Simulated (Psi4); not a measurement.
# C2HFN− (SMILES N#C[CH-]F) at B2PLYP/6-31G (density fitting, density fitting for correlation, sweep point 3)

Aim: the energy change on altering one bond length of C2HFN− at B2PLYP/6-31G (density fitting, density fitting for correlation, sweep point 3), from 2 runs. 

Program for the calculation: Psi4 1.11.

**1. The molecule**

C2HFN−: 5 atoms, total charge -1, spin state singlet. SMILES: `N#C[CH-]F`. Geometry: relaxed at GFN2-xTB.

Bond lengths: N1–C2 1.174 Å, C2–C3 1.362 Å, C3–F4 1.446 Å, C3–H5 1.095 Å. Angles: N1–C2–C3 167.9°, C2–C3–F4 116.1°, C2–C3–H5 117.5°, F4–C3–H5 107.4°.

**2. A single-point energy at B2PLYP/6-31G (density fitting, density fitting for correlation, sweep point 3)**

Input file c2hfn.in:

```
memory 1600 mb

molecule {
  -1 1
  N     -1.23514389    -2.06590529     2.92387875
  C     -0.50442459    -0.88554456     1.19332425
  C      0.62986461     0.74944648    -0.43879441
  F     -1.04159814     2.19177995    -2.04751826
  H      2.15130201     0.01024232    -1.63089034
  units au
  symmetry c1
}

set globals {
  puream               true
  scf_type             df
  dft_radial_points    99
  dft_spherical_points 590
  num_frozen_docc      4
}

energy_value = energy("b2plyp/6-31G")
print_variables()
```

On the command line:

```
$ psi4 -i c2hfn.in -o c2hfn.out -n 1
```

c2hfn.out:

```text
[...]
  Running in c1 symmetry.
[...]
  Nuclear repulsion =   90.997173911360036
[...]
  Multiplicity = 1
[...]
  Nalpha       = 15
  Nbeta        = 15
[...]
    Number of basis functions: 38
[...]
   @DF-RKS iter   1:  -230.73027077192086   -7.03355e-01   1.41013e-02 ADIIS/DIIS
[...]
   @DF-RKS iter   9:  -230.87486278616964   -4.66763e-08   9.13155e-07 DIIS
[...]
    Orbital Energies [Eh]
    ---------------------
    Doubly Occupied:
       1A    -25.106792     2A    -14.611375     3A    -10.434880
       4A    -10.433636     5A     -1.100449     6A     -0.813038
       7A     -0.597651     8A     -0.372399     9A     -0.325151
      10A     -0.281687    11A     -0.228974    12A     -0.203020
      13A     -0.184316    14A     -0.157572    15A      0.005952
[...]
  @DF-RKS Final Energy:  -230.87486278616964
   => Energetics <=
    Nuclear Repulsion Energy =             90.9971739113600364
    One-Electron Energy =                -504.1283615203150248
    Two-Electron Energy =                 196.0510566005514193
    DFT Exchange-Correlation Energy =     -13.7947317777660849
    Empirical Dispersion Energy =           0.0000000000000000
    VV10 Nonlocal Energy =                  0.0000000000000000
    Total Energy =                       -230.8748627861696434
[...]
 Multipole Moments:
 ------------------------------------------------------------------------------------
     Multipole            Electronic (a.u.)      Nuclear  (a.u.)        Total (a.u.)
 ------------------------------------------------------------------------------------
 L = 1.  Multiply by 2.5417464519 to convert [e a0] to [Debye]
 Dipole X            :         -1.3846680            1.5864210            0.2017530
 Dipole Y            :          1.3174566           -1.0849946            0.2324621
 Dipole Z            :         -1.1513493            0.2093241           -0.9420252
 Magnitude           :                                                    0.9910370
[...]
```

It took 4.2 s on 1 thread of Intel Xeon Platinum 8488C (Sapphire Rapids), shared host; peak memory 0.49 GiB.

**3. The distorted shape**

Input file job.dat:

```
memory 1.6 GB

molecule system {
  -1 1
  N     -1.99587015    -1.69629943     3.51993238
  C     -1.26515085    -0.51593870     1.78937789
  C     -0.13086164     1.11905235     0.15725923
  F     -1.80232440     2.56138581    -1.45146462
  H      2.15130201     0.01024232    -1.63089034
  units au
  symmetry c1
}

set globals {
  basis                6-31G
  puream               true
  scf_type             df
  dft_radial_points    99
  dft_spherical_points 590
  num_frozen_docc      4
}

result, w = energy('b2plyp', return_wfn=True)
```

On the command line:

```
$ psi4 -i job.dat -o job.out -n 1
```

job.out:

```text
[...]
  Running in c1 symmetry.
[...]
  Nuclear repulsion =   89.220645314056526
[...]
  Multiplicity = 1
[...]
  Nalpha       = 15
  Nbeta        = 15
[...]
    Number of basis functions: 38
[...]
   @DF-RKS iter   1:  -230.59915042822669   -7.67621e-01   1.52863e-02 DIIS/ADIIS
[...]
   @DF-RKS iter  11:  -230.79878151847913   -2.51143e-09   2.34976e-07 DIIS
[...]
    Orbital Energies [Eh]
    ---------------------
    Doubly Occupied:
       1A    -25.134944     2A    -14.634773     3A    -10.491402
       4A    -10.454971     5A     -1.124329     6A     -0.832946
       7A     -0.603067     8A     -0.372795     9A     -0.311048
      10A     -0.302502    11A     -0.230347    12A     -0.209327
      13A     -0.196532    14A     -0.149558    15A     -0.010022
[...]
  @DF-RKS Final Energy:  -230.79878151847913
   => Energetics <=
    Nuclear Repulsion Energy =             89.2206453140565259
    One-Electron Energy =                -500.0444323956299968
    Two-Electron Energy =                 193.7496748091574261
    DFT Exchange-Correlation Energy =     -13.7246692460630904
    Empirical Dispersion Energy =           0.0000000000000000
    VV10 Nonlocal Energy =                  0.0000000000000000
    Total Energy =                       -230.7987815184791316
[...]
 Multipole Moments:
 ------------------------------------------------------------------------------------
     Multipole            Electronic (a.u.)      Nuclear  (a.u.)        Total (a.u.)
 ------------------------------------------------------------------------------------
 L = 1.  Multiply by 2.5417464519 to convert [e a0] to [Debye]
 Dipole X            :         -2.2672535            1.9638693           -0.3033842
 Dipole Y            :          1.5533177           -1.2683813            0.2849364
 Dipole Z            :         -0.5134259           -0.0864188           -0.5998447
 Magnitude           :                                                    0.7300990
[...]
```

It took 4.8 s on 1 thread of Intel Xeon Platinum 8488C (Sapphire Rapids), shared host; peak memory 0.48 GiB.

**4. Summary of results**

Level: B2PLYP/6-31G (density fitting, density fitting for correlation, sweep point 3), 4 core orbitals frozen.

| quantity | value |
| --- | --- |
| first shape: total energy | -231.01540 Eh |
| first shape: HOMO energy (SCF part's orbitals) | 0.16 eV |
| first shape: LUMO energy (SCF part's orbitals) | 8.09 eV |
| first shape: HOMO–LUMO gap (to an unbound level, set by the basis) | 7.93 eV |
| distorted shape: total energy | -230.94612 Eh |
| distorted shape: HOMO energy (SCF part's orbitals) | -0.27 eV |
| distorted shape: LUMO energy (SCF part's orbitals) | 6.35 eV |
| distorted shape: HOMO–LUMO gap (to an unbound level, set by the basis) | 6.63 eV |
| energy change with the C3–H5 bond stretched from 1.095 to 1.643 Å | 1.885 eV |

**Reading.** With the C3–H5 bond stretched from 1.095 to 1.643 Å the energy rises by 1.89 eV (43 kcal/mol). The first shape isn't relaxed at this level, so the change isn't measured from a minimum. The HOMO (first shape) lies at positive energy, 0.16 eV; only total energies tell whether the electron is bound.
